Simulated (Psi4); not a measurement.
# TPSS/cc-pVDZ-F12 (sweep point 1) run of BCl (SMILES [B]Cl)

What is the vertical ionisation energy of BCl at TPSS/cc-pVDZ-F12 (sweep point 1)? 

Program for the calculation: Psi4 1.11.

## 1. The molecule

BCl has 2 atoms, charge 0, and is taken as a singlet. SMILES: `[B]Cl`. Geometry: relaxed at PBE0-D4/def2-TZVP.

Bond lengths: B1–Cl2 1.718 Å.

## 2. The energy at TPSS/cc-pVDZ-F12 (sweep point 1)

The input, job.inp:

```
memory 1600 mb

molecule molecule1 {
  0 1
  B      0.00000000     0.00000000    -0.13163832
  Cl     0.00000000     0.00000000     3.11462770
  units au
  symmetry c1
}

set puream true
set scf_type pk
set dft_radial_points 99
set dft_spherical_points 590

E, wfn = energy('tpss/cc-pVDZ-F12', return_wfn=True)
```

Launch:

```console
$ psi4 -i job.inp -o job.out -n 1
```

job.out:

```text
[...]
  Running in c1 symmetry.
[...]
  Nuclear repulsion =   26.183929313346905
[...]
  Multiplicity = 1
[...]
  Nalpha       = 11
  Nbeta        = 11
[...]
    Number of basis functions: 69
[...]
   @RKS iter   1:  -484.97288263743417   -1.90466e-01   5.14262e-03 ADIIS/DIIS
[...]
   @RKS iter   7:  -485.03658146568125   -1.75934e-07   3.36285e-07 DIIS
[...]
    Orbital Energies [Eh]
    ---------------------
    Doubly Occupied:
       1A   -101.033022     2A     -9.293405     3A     -7.067134
       4A     -7.063602     5A     -7.063602     6A     -6.699212
       7A     -0.831816     8A     -0.475471     9A     -0.359352
      10A     -0.359352    11A     -0.237418
[...]
  @RKS Final Energy:  -485.03658146568125
   => Energetics <=
    Nuclear Repulsion Energy =             26.1839293133469049
    One-Electron Energy =                -719.5126642795588623
    Two-Electron Energy =                 240.5267157160549232
    DFT Exchange-Correlation Energy =     -32.2345622155241784
    Empirical Dispersion Energy =           0.0000000000000000
    VV10 Nonlocal Energy =                  0.0000000000000000
    Total Energy =                       -485.0365814656812518
[...]
 Multipole Moments:
 ------------------------------------------------------------------------------------
     Multipole            Electronic (a.u.)      Nuclear  (a.u.)        Total (a.u.)
 ------------------------------------------------------------------------------------
 L = 1.  Multiply by 2.5417464519 to convert [e a0] to [Debye]
 Dipole X            :          0.0000000            0.0000000            0.0000000
 Dipole Y            :         -0.0000000            0.0000000           -0.0000000
 Dipole Z            :         -0.2047258            0.8694190            0.6646932
 Magnitude           :                                                    0.6646932
[...]
```

It took 10 s on 1 thread of Intel Xeon at 2.70GHz, shared host; peak memory 0.94 GiB.

## 3. The doublet cation

The input, bcl.dat:

```
memory 1600 mb

molecule {
  1 2
  B      0.00000000     0.00000000    -0.13163832
  Cl     0.00000000     0.00000000     3.11462770
  units bohr
  symmetry c1
}

set basis cc-pVDZ-F12
set reference uks
set puream true
set scf_type pk
set dft_radial_points 99
set dft_spherical_points 590
set maxiter 100

energy("tpss")
print_variables()
```

Launch:

```console
$ psi4 -n 1 bcl.dat bcl.out
```

bcl.out:

```text
[...]
  Running in c1 symmetry.
[...]
  Nuclear repulsion =   26.183929313346905
[...]
  Multiplicity = 2
[...]
  Nalpha       = 11
  Nbeta        = 10
[...]
    Number of basis functions: 69
[...]
   @UKS iter   1:  -484.65439165574799    1.28025e-01   3.42483e-03 DIIS/ADIIS
[...]
   @UKS iter   8:  -484.67201805961065   -3.86478e-08   2.63477e-07 DIIS
[...]
   @S^2 Observed:                7.586590127E-01
[...]
    Orbital Energies [Eh]
    ---------------------
    Alpha Occupied:
       1A   -101.336473     2A     -9.590742     3A     -7.368591
       4A     -7.359901     5A     -7.359901     6A     -7.092362
       7A     -1.112627     8A     -0.766220     9A     -0.627934
      10A     -0.627934    11A     -0.605278
    Alpha Virtual:
      12A     -0.419898    13A     -0.419898    14A     -0.224322
      15A     -0.171623    16A     -0.118310    17A     -0.118310
      18A     -0.117136    19A     -0.089643    20A     -0.056008
      21A     -0.056008    22A     -0.014660    23A      0.027161
      24A      0.027161    25A      0.028745    26A      0.028746
[...]
  @UKS Final Energy:  -484.67201805961065
   => Energetics <=
    Nuclear Repulsion Energy =             26.1839293133469049
    One-Electron Energy =                -712.9008451338614805
    Two-Electron Energy =                 233.9914000668064773
    DFT Exchange-Correlation Energy =     -31.9465023059025341
    Empirical Dispersion Energy =           0.0000000000000000
    VV10 Nonlocal Energy =                  0.0000000000000000
    Total Energy =                       -484.6720180596106502
[...]
 Multipole Moments:
 ------------------------------------------------------------------------------------
     Multipole            Electronic (a.u.)      Nuclear  (a.u.)        Total (a.u.)
 ------------------------------------------------------------------------------------
 L = 1.  Multiply by 2.5417464519 to convert [e a0] to [Debye]
 Dipole X            :         -0.0000000            0.0000000           -0.0000000
 Dipole Y            :          0.0000000            0.0000000            0.0000000
 Dipole Z            :         -2.1225987            0.8694190           -1.2531797
 Magnitude           :                                                    1.2531797
[...]
```

Run time: 20 s. Hardware: 1 thread of Intel Xeon at 2.70GHz, shared host; peak memory 0.94 GiB.

## 4. What came out

At TPSS/cc-pVDZ-F12 (sweep point 1):

| quantity | value |
| --- | --- |
| singlet BCl: total energy | -485.03658 Eh |
| singlet BCl: dipole moment | 1.69 D |
| singlet BCl: HOMO energy | -6.46 eV |
| singlet BCl: LUMO energy | -2.79 eV |
| singlet BCl: HOMO–LUMO gap | 3.67 eV |
| doublet cation: total energy | -484.67202 Eh |
| doublet cation: HOMO energy (highest over α and β) | -16.47 eV |
| doublet cation: LUMO energy (lowest over α and β) | -13.80 eV |
| doublet cation: ⟨S²⟩ | 0.759 |
| vertical ionisation energy (to the doublet cation) | 9.920 eV |

What this shows: Removing an electron at fixed nuclei costs 9.92 eV (229 kcal/mol). The negative HOMO energy of the first species, 6.46 eV, lies 3.46 eV below that difference.
